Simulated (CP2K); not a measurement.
# CH6B2 (SMILES BCB) at GFN2-xTB

What is the vertical electron affinity of CH6B2 at GFN2-xTB? 

The calculation is run with CP2K 2026.2.

5 further runs of the same task are left out: 5 set aside as unsound or not needed.

## (1) Starting point

CH6B2: 9 atoms, total charge 0, spin state singlet. SMILES: `BCB`. Geometry: relaxed at GFN2-xTB.

Bond lengths: B1–C2 1.569 Å, C2–B3 1.569 Å, B1–H4 1.170 Å, B1–H5 1.170 Å, C2–H6 1.089 Å, C2–H7 1.089 Å, B3–H8 1.170 Å, B3–H9 1.170 Å. Some angles: B1–C2–B3 105.5°, B1–C2–H6 110.4°, B1–C2–H7 110.3°, B3–C2–H6 110.4°, B3–C2–H7 110.3°, C2–B1–H4 120.3°, C2–B1–H5 120.3°, C2–B3–H8 120.3°, C2–B3–H9 120.2°, H6–C2–H7 109.9°.

## (2) Energy and forces at GFN2-xTB

Input file molecule.xyz:

```xyz
9

B     -0.474170     0.646030    -1.001220
C      0.601440    -0.167980    -0.200770
B     -0.064020    -0.495170     1.181390
H     -1.257080     0.090330    -1.669880
H     -0.511500     1.812450    -0.920330
H      1.500290     0.429670    -0.057400
H      0.849040    -1.087940    -0.728080
H      0.048510     0.245550     2.080150
H     -0.692520    -1.472940     1.316130
```

Input file calc.inp:

```
&GLOBAL
    PROJECT_NAME calc
    RUN_TYPE ENERGY_FORCE
    PRINT_LEVEL MEDIUM
&END

&FORCE_EVAL
    METHOD Quickstep
    &DFT
        CHARGE 0
        MULTIPLICITY 1
        &QS
            METHOD XTB
            EPS_DEFAULT 1.0E-10
            &XTB
                GFN_TYPE TBLITE
                &TBLITE
                    METHOD GFN2
                &END
                CHECK_ATOMIC_CHARGES F
            &END
        &END
        &POISSON
            PERIODIC NONE
            POISSON_SOLVER ANALYTIC
        &END
        &SCF
            SCF_GUESS ATOMIC
            EPS_SCF 1.0E-07
            MAX_SCF 150
            ADDED_MOS 8
            &DIAGONALIZATION
                ALGORITHM STANDARD
            &END
            &MIXING
                METHOD DIRECT_P_MIXING
                ALPHA 0.4
            &END
            &SMEAR ON
                METHOD FERMI_DIRAC
                ELECTRONIC_TEMPERATURE [K] 300
            &END
        &END
        &PRINT
            &MOMENTS
                PERIODIC F
                REFERENCE COM
                MAX_MOMENT 1
            &END
            &MO ON
                ENERGIES T
                OCCUPATION_NUMBERS T
                NDIGITS 6
                &EACH
                    QS_SCF 0
                &END
                ADD_LAST NUMERIC
            &END
            &HIRSHFELD OFF
            &END
        &END
    &END
    &SUBSYS
        &CELL
            ABC [angstrom] 12.8 13.3 13.8
            PERIODIC NONE
        &END
        &TOPOLOGY
            COORD_FILE_NAME molecule.xyz
            COORD_FILE_FORMAT XYZ
            &CENTER_COORDINATES
            &END
        &END
    &END
    &PRINT
        &FORCES ON
        &END
    &END
&END
```

Started as:

```sh
$ OMP_NUM_THREADS=1 cp2k.psmp -i calc.inp > calc.out 2>&1
```

Output:

```text
CP2K| version string:                                       CP2K version 2026.2
[...]
 GLOBAL| Method name                                                        CP2K
[...]
 GLOBAL| Run type                                                   ENERGY_FORCE
[...]
                             - Atoms:                                          9
[...]
                             - Spherical basis functions:                     18
[...]
 Number of electrons:                                                         16
[...]
  *** SCF run converged in    13 steps ***
[...]
  Fermi energy:                                                -0.30221587722485
[...]
 TB_DIPOLE| Moment [Debye]          0.39717339      -0.11320634      -0.13368734
 TB_DIPOLE| Derivative [a.u.]       0.00000000       0.00000000       0.00000000
[...]
 ENERGY| Total FORCE_EVAL ( QS ) energy [hartree]             -7.636039044922713
 FORCES| Atomic forces [hartree/bohr]
 FORCES|   Atom     x               y               z               |f|
 FORCES|      1 -1.81675900E-05 -4.23192472E-05 -5.41886652E-05   7.11153391E-05
 FORCES|      2 -6.44417036E-06  3.34828938E-05  2.52434167E-05   4.24247757E-05
 FORCES|      3 -4.59680858E-05 -3.15602595E-05  5.59310701E-05   7.89772087E-05
 FORCES|      4  4.68516283E-05  4.77270229E-06  3.32280274E-05   5.76364083E-05
 FORCES|      5 -6.73774256E-06  1.97468283E-05  2.45489290E-05   3.22177640E-05
 FORCES|      6 -1.38347215E-05 -1.94969615E-05  1.70546156E-06   2.39674701E-05
 FORCES|      7 -1.03541512E-05 -3.36893355E-06 -1.43221603E-05   1.79911766E-05
 FORCES|      8 -1.05808212E-05 -7.61386720E-05 -7.82790618E-05   1.09711725E-04
 FORCES|      9  6.52356542E-05  1.14881649E-04  6.13298248E-06   1.32253913E-04
 FORCES| Sum     3.16587034E-17 -5.84384971E-17  2.83925444E-17
 FORCES| Total atomic force                                       7.22735638E-17
[...]
```

Wall time 0.31 s (1 thread of Arm Neoverse V1, shared host).

## (3) The doublet anion at the same level

molecule.xyz is that of step 2.

Input file molecule.inp:

```
&GLOBAL
 PROJECT molecule
 RUN_TYPE ENERGY_FORCE
 PRINT_LEVEL MEDIUM
&END GLOBAL

&FORCE_EVAL
 METHOD Quickstep
 &DFT
  CHARGE -1
  MULTIPLICITY 2
  UKS T
  &QS
   METHOD XTB
   EPS_DEFAULT 1.0E-10
   &XTB
    GFN_TYPE TBLITE
    &TBLITE
     METHOD GFN2
    &END TBLITE
    CHECK_ATOMIC_CHARGES F
   &END XTB
  &END QS
  &POISSON
   PERIODIC NONE
   POISSON_SOLVER ANALYTIC
  &END POISSON
  &SCF
   SCF_GUESS ATOMIC
   EPS_SCF 1.0E-07
   MAX_SCF 150
   ADDED_MOS 8
   &DIAGONALIZATION
    ALGORITHM STANDARD
   &END DIAGONALIZATION
   &MIXING
    METHOD DIRECT_P_MIXING
    ALPHA 0.4
   &END MIXING
   &SMEAR ON
    METHOD FERMI_DIRAC
    ELECTRONIC_TEMPERATURE [K] 300
   &END SMEAR
  &END SCF
  &PRINT
   &MOMENTS
    PERIODIC F
    REFERENCE COM
    MAX_MOMENT 1
   &END MOMENTS
   &MO ON
    ENERGIES T
    OCCUPATION_NUMBERS T
    NDIGITS 6
    &EACH
     QS_SCF 0
    &END EACH
    ADD_LAST NUMERIC
   &END MO
   &HIRSHFELD OFF
   &END HIRSHFELD
  &END PRINT
 &END DFT
 &SUBSYS
  &CELL
   ABC 12.8 13.3 13.8
   PERIODIC NONE
  &END CELL
  &TOPOLOGY
   COORD_FILE_NAME molecule.xyz
   COORD_FILE_FORMAT XYZ
   &CENTER_COORDINATES
   &END CENTER_COORDINATES
  &END TOPOLOGY
 &END SUBSYS
 &PRINT
  &FORCES ON
  &END FORCES
 &END PRINT
&END FORCE_EVAL
```

Started as:

```sh
$ OMP_NUM_THREADS=1 cp2k.psmp molecule.inp > molecule.out
```

Output:

```text
CP2K| version string:                                       CP2K version 2026.2
[...]
 GLOBAL| Method name                                                        CP2K
[...]
 GLOBAL| Run type                                                   ENERGY_FORCE
[...]
                             - Atoms:                                          9
[...]
                             - Spherical basis functions:                     18
[...]
 Number of electrons:                                                          9
[...]
  *** SCF run converged in    14 steps ***
[...]
  Fermi energy:                                                 0.00537499551679
[...]
 TB_DIPOLE| Moment [Debye]          1.23219843      -0.34504092      -0.41204573
 TB_DIPOLE| Derivative [a.u.]       0.00000000       0.00000000       0.00000000
[...]
 ENERGY| Total FORCE_EVAL ( QS ) energy [hartree]             -7.773461617274264
 FORCES| Atomic forces [hartree/bohr]
 FORCES|   Atom     x               y               z               |f|
 FORCES|      1 -4.14939990E-03 -4.88514473E-03  1.51140450E-02   1.64169582E-02
 FORCES|      2  1.56297482E-02 -4.57194032E-03 -5.33297736E-03   1.71357029E-02
 FORCES|      3 -9.01543372E-03  8.65873742E-03 -1.06177579E-02   1.64008708E-02
 FORCES|      4 -1.03331745E-02 -4.50738276E-03 -7.14096748E-03   1.33448271E-02
 FORCES|      5 -2.82751262E-03  1.31554151E-02  5.92748494E-04   1.34688947E-02
 FORCES|      6  1.08453582E-02 -6.17628791E-04 -2.36735518E-03   1.11178968E-02
 FORCES|      7  9.11451752E-03 -5.01928374E-03 -4.33360137E-03   1.12715456E-02
 FORCES|      8 -9.04685656E-04  7.61228662E-03  1.09134412E-02   1.33367373E-02
 FORCES|      9 -8.35941751E-03 -9.82505877E-03  3.17242460E-03   1.32844239E-02
 FORCES| Sum     3.12250226E-17  4.33680869E-17 -3.07913417E-17
 FORCES| Total atomic force                                       6.16757628E-17
[...]
```

It took 0.3 s on 1 thread of Arm Neoverse V1, shared host.

## (4) Summary of results

Level: GFN2-xTB.

| quantity | value |
| --- | --- |
| singlet CH6B2: total energy | -7.63604 Eh |
| singlet CH6B2: dipole moment (from atomic charges alone) | 0.43 D |
| singlet CH6B2: HOMO energy | -11.16 eV |
| singlet CH6B2: LUMO energy | -7.33 eV |
| singlet CH6B2: HOMO–LUMO gap | 3.83 eV |
| singlet CH6B2: largest force on an atom | 0.007 eV/Å |
| doublet anion: total energy | -7.77346 Eh |
| doublet anion: HOMO energy (highest over α and β) | -0.16 eV |
| doublet anion: LUMO energy (lowest over α and β) | 0.45 eV |
| doublet anion: largest force on an atom | 0.881 eV/Å |
| vertical electron affinity (to the doublet anion) | 3.739 eV |

At fixed nuclei the extra electron is bound by 3.74 eV (361 kJ/mol). A minimal valence basis can't be trusted even for the sign of an electron affinity. xTB total energies overstate such differences by several eV unless an empirical shift is taken off; none is applied here. The dipole (singlet CH6B2) comes from point charges on the atoms alone, without atomic dipoles, so it is partial.
